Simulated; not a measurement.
Input file:

```yaml
crystal:
  periodic: [false, false, false]
  atoms:
    - {symbol: N, position_ang: [0.000000, 0.000000, 0.399035]}
    - {symbol: Li, position_ang: [0.000000, 0.000000, -1.951394]}
    - {symbol: H, position_ang: [0.000000, 0.000000, 1.552359]}
basis:
  gaussian: {orbitals: STO-3G}
magnetization: {spin_polarized: false, initial_magnetization: 3}
correlation: {active_space: {window: {electrons: 7, orbitals: 5}, fixed_orbitals: true, states: [{multiplicity: 4, weights: [1, 1]}]}}
```

```sh
$ dft run in.yaml --threads 1 --pin off --events-out ev --progress --plain --max-ram 2393MiB
```

Output:

```
164 factors; integrals over basis functions are off by at most 1.2e-7 eV
mean field evaluation 1: about -1675.4442 eV, gradient 5.6e0 eV
mean field evaluation 2: about -1675.4895 eV, gradient 5.5e0 eV
mean field evaluation 4: about -1675.9596 eV, gradient 5.3e-1 eV
mean field evaluation 8: about -1675.9659 eV, gradient 1.6e-1 eV
mean field -1675.96668187 eV, -61.5906395478 hartree, gradient 2.1e-6 eV, S^2 3.750000; 0 other end points of the search recorded, 0 dependent functions left out
reference -1675.96668187 eV, -61.5906395478 hartree; 7, 4 occupied and 4, 7 virtual orbitals, 164 factors
state -1675.96668187 eV, -61.5906395478 hartree
state -1670.36544734 eV, -61.3847979753 hartree
Total energy: -1673.16606461 eV, -61.4877187616 hartree
```

Natural occupations, averaged over the states: 2.0000 1.5000 1.5000 1.0000 1.0000.

The total printed last is the weighted mean of the 2 states, 2.801 eV above the lowest of them, and is no single state's energy.

Ran on 1 thread of Arm Neoverse N1, shared host: 0.09 s wall, 0.06 GiB peak host memory.
